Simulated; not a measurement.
Input (B3LYP-D3(BJ)/def2-TZVP):

Input:
```yaml
crystal:
  periodic: [false, false, false]
  atoms:
    - {symbol: C, position_ang: [-0.01224898, 0.06390453, -0.56017689]}
    - {symbol: C, position_ang: [0.00827677, 0.10507018, 0.78761732]}
    - {symbol: N, position_ang: [0.02929600, 0.26125708, 1.95586292]}
    - {symbol: H, position_ang: [0.89162029, -0.23448643, -1.09135485]}
    - {symbol: H, position_ang: [-0.94524885, -0.18626294, -1.06515052]}
basis:
  gaussian:
    orbitals: def2-TZVP
hamiltonian:
  xc: b3lyp
  dispersion: d3bj
total_charge: -1
relax: {f_tol: 0.002, max_steps: 150}
```

Output:

```
Functional definition: B3LYP
integrals: 0.02 GiB planned
603 factors; their error is unknown
mean field: 0.25 GiB planned
mean field evaluation 1: about -3594.4625 eV, gradient 3.6e1 eV
mean field evaluation 2: about -3592.4349 eV, gradient 4.6e1 eV
mean field evaluation 4: about -3597.2925 eV, gradient 3.8e0 eV
mean field evaluation 8: about -3597.3246 eV, gradient 1.8e-2 eV
mean field evaluation 16: about -3597.3283 eV, gradient 5.8e-5 eV
mean field -3597.32825008 eV, -132.1993748339 hartree, gradient 5.8e-5 eV, S^2 0.000000; 0 other end points of the search recorded, 0 dependent functions left out
the calculation of the forces begins
reference -3597.32845451 eV, -132.1993823463 hartree; 11, 11 occupied and 94, 94 virtual orbitals, 603 factors
relax step   1: F+E_penalty+E_count = -3597.43855046 eV  Δ(F+E_penalty+E_count) = +0.000e0 eV  max|allowed force component| = 1.747e0 eV/Å  Δτ_max = 0.0000 Å  (26 SCF iters, accepted)
these checks for a lower state are left out or cut short: starts, cluster_reference, orbital_swaps, neighbouring_geometries, increment
integrals: 0.02 GiB planned
603 factors; their error is unknown
mean field: 0.25 GiB planned
mean field -3597.35664587 eV, -132.2004183600 hartree, gradient 9.5e-6 eV, S^2 0.000000; 0 other end points of the search recorded, 0 dependent functions left out
the calculation of the forces begins
reference -3597.35685020 eV, -132.2004258689 hartree; 11, 11 occupied and 94, 94 virtual orbitals, 603 factors
relax step   2: F+E_penalty+E_count = -3597.46658755 eV  Δ(F+E_penalty+E_count) = -2.804e-2 eV  max|allowed force component| = 6.351e-1 eV/Å  Δτ_max = 0.0139 Å  (33 SCF iters, accepted)
these checks for a lower state are left out or cut short: starts, cluster_reference, orbital_swaps, neighbouring_geometries, increment
integrals: 0.02 GiB planned
603 factors; their error is unknown
mean field: 0.25 GiB planned
mean field -3597.36423138 eV, -132.2006971222 hartree, gradient 9.7e-6 eV, S^2 0.000000; 0 other end points of the search recorded, 0 dependent functions left out
the calculation of the forces begins
reference -3597.36443470 eV, -132.2007045942 hartree; 11, 11 occupied and 94, 94 virtual orbitals, 603 factors
relax step   3: F+E_penalty+E_count = -3597.47408551 eV  Δ(F+E_penalty+E_count) = -7.498e-3 eV  max|allowed force component| = 1.232e-1 eV/Å  Δτ_max = 0.0142 Å  (31 SCF iters, accepted)
these checks for a lower state are left out or cut short: starts, cluster_reference, orbital_swaps, neighbouring_geometries, increment
integrals: 0.02 GiB planned
603 factors; their error is unknown
mean field: 0.25 GiB planned
mean field evaluation 32: about -3597.3617 eV, gradient 6.3e-3 eV
mean field -3597.36508298 eV, -132.2007284180 hartree, gradient 9.4e-6 eV, S^2 0.000000; 0 other end points of the search recorded, 0 dependent functions left out
the calculation of the forces begins
reference -3597.36528585 eV, -132.2007358732 hartree; 11, 11 occupied and 94, 94 virtual orbitals, 603 factors
relax step   4: F+E_penalty+E_count = -3597.47498007 eV  Δ(F+E_penalty+E_count) = -8.946e-4 eV  max|allowed force component| = 4.886e-2 eV/Å  Δτ_max = 0.0126 Å  (32 SCF iters, accepted)
these checks for a lower state are left out or cut short: starts, cluster_reference, orbital_swaps, neighbouring_geometries, increment
integrals: 0.02 GiB planned
603 factors; their error is unknown
mean field: 0.25 GiB planned
mean field -3597.36518216 eV, -132.2007320628 hartree, gradient 9.6e-6 eV, S^2 0.000000; 0 other end points of the search recorded, 0 dependent functions left out
the calculation of the forces begins
reference -3597.36538458 eV, -132.2007395014 hartree; 11, 11 occupied and 94, 94 virtual orbitals, 603 factors
relax step   5: F+E_penalty+E_count = -3597.47514722 eV  Δ(F+E_penalty+E_count) = -1.671e-4 eV  max|allowed force component| = 7.164e-2 eV/Å  Δτ_max = 0.0072 Å  (33 SCF iters, accepted)
these checks for a lower state are left out or cut short: starts, cluster_reference, orbital_swaps, neighbouring_geometries, increment
integrals: 0.02 GiB planned
603 factors; their error is unknown
mean field: 0.25 GiB planned
mean field -3597.36522805 eV, -132.2007337491 hartree, gradient 9.5e-6 eV, S^2 0.000000; 0 other end points of the search recorded, 0 dependent functions left out
the calculation of the forces begins
reference -3597.36543062 eV, -132.2007411934 hartree; 11, 11 occupied and 94, 94 virtual orbitals, 603 factors
relax step   6: F+E_penalty+E_count = -3597.47518327 eV  Δ(F+E_penalty+E_count) = -3.605e-5 eV  max|allowed force component| = 1.761e-3 eV/Å  Δτ_max = 0.0025 Å  (33 SCF iters, accepted)
integrals: 0.02 GiB planned
603 factors; their error is unknown
mean field: 0.25 GiB planned
mean field evaluation 64: about -3597.3619 eV, gradient 1.6e-1 eV
mean field -3597.36522805 eV, -132.2007337491 hartree, gradient 9.5e-6 eV, S^2 0.000000; 1 other end points of the search recorded, 0 dependent functions left out
the calculation of the forces begins
reference -3597.36543062 eV, -132.2007411934 hartree; 11, 11 occupied and 94, 94 virtual orbitals, 603 factors
Total energy: -3597.47538584 eV, -132.2047819733 hartree
Atom 0 at    -0.012130     0.079605    -0.586251 Å, force    -0.000057    -0.001761    -0.001257 eV/Å
Atom 1 at     0.009285     0.137864     0.796254 Å, force    -0.000017     0.000031    -0.001268 eV/Å
Atom 2 at     0.028827     0.239169     1.969913 Å, force     0.000016     0.000141     0.001000 eV/Å
Atom 3 at     0.891657    -0.247704    -1.089774 Å, force     0.001603     0.000754     0.000739 eV/Å
Atom 4 at    -0.945943    -0.199451    -1.063345 Å, force    -0.001545     0.000835     0.000786 eV/Å
Dipole moment:    -0.008682    -0.183937    -0.267803 e Å
```
